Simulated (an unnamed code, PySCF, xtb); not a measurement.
Process, species as SMILES: CCCCl [1-chloropropane] + 2 C (CH4) → 2 CC (C2H6) + CCl (CH3Cl) [chloromethane]
Each molecule is optimised on its own at B3LYP-D3(BJ)/def2-TZVP (unnamed code), one conformer each, not searched for the lowest.

Quantity: bond separation energy (enthalpy at 298 K, with B3LYP-D3(BJ) rigid-rotor harmonic-oscillator terms from PySCF), in kcal/mol. Correlated levels leave the core frozen unless marked. No spin-orbit coupling. Non-relativistic. CBS(X,Y): correlation extrapolated as X^-3; Hartree-Fock from the larger set. [CCSD(T)-MP2]/basis is that difference in the basis named.

From measured enthalpies of formation at 298 K: 7.3 kcal/mol (CCCCl -31.5, G2/97 table; C (CH4) -17.8, ATcT 1.112; CC (C2H6) -20.0, ATcT 1.112; CCl (CH3Cl) -19.7, ATcT 1.112). It holds spin-orbit effects, and any other conformers, which the calculations lack, and core correlation, which the frozen-core levels lack. This is an older compilation, not checked against later work.

| level | program | bond separation energy (kcal/mol) | error against measurement |
|---|---|---|---|
| GFN2-xTB | xtb | 7.1 | -0.2 |
| HF/6-31G | unnamed code | 6.1 | -1.2 |
| PBE/def2-TZVPD | unnamed code | 6.1 | -1.2 |
| revPBE-D3(BJ)/def2-TZVPD | unnamed code + dftd3 | 6.9 | -0.4 |
| B97M-V/def2-TZVPD | unnamed code | 7.6 | 0.3 |
| PBE0/6-31G* | unnamed code | 6.0 | -1.3 |
| PBE0-D3(BJ)/def2-TZVPD | unnamed code + dftd3 | 6.7 | -0.6 |
| PBE0/def2-QZVPP | unnamed code | 6.0 | -1.3 |
| BHLYP-D4/def2-TZVPD | unnamed code + dftd4 | 6.6 | -0.7 |
| BHLYP/def2-TZVPD | unnamed code | 5.5 | -1.8 |
| TPSSh-D3(BJ)/def2-TZVPD | PySCF + dftd3 | 6.4 | -0.9 |
| r2SCAN0-D4/def2-TZVPD | unnamed code + dftd4 | 7.2 | -0.1 |
| SCS-MP2/6-31G | unnamed code | 7.4 | 0.1 |
| CCSD/6-31G | unnamed code | 7.4 | 0.1 |
| RI-MP2/CBS(cc-pV(T+d)Z,cc-pV(Q+d)Z)+[CCSD(T)-MP2]/cc-pV(T+d)Z | unnamed code | 7.4 | 0.1 |
